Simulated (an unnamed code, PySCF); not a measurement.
Isomers of C3H9N. All species are isolated molecules in the gas phase. One relaxed conformer stands for each flexible species; it need not be the lowest. Strings in code marks are SMILES.

Quantity: electronic energy of isomers of C3H9N relative to `CC(C)N`, in kJ/mol.

Level 1: frozen-core CCSDT(Q)/6-31g // PBE0-D3(BJ)/def2-TZVP (unnamed code)
Level 2: PBE-D3(BJ)/def2-TZVP // PBE0-D3(BJ)/def2-TZVP (PySCF)
Level 3: r2SCAN0/cc-pVTZ // PBE0-D3(BJ)/def2-TZVP (unnamed code)
Level 4: B3LYP/3-21G // PBE0-D3(BJ)/def2-TZVP (PySCF)

```
species                       level 1  level 2  level 3  level 4
----------------------------  -------  -------  -------  -------
`CCCN`                          11.72     9.21    10.26     9.23
`CCNC` (C–C–N–C torsion 64°)    40.68    37.13    40.97    24.65
`CN(C)C`                         62.6     53.4     58.6    34.53
```
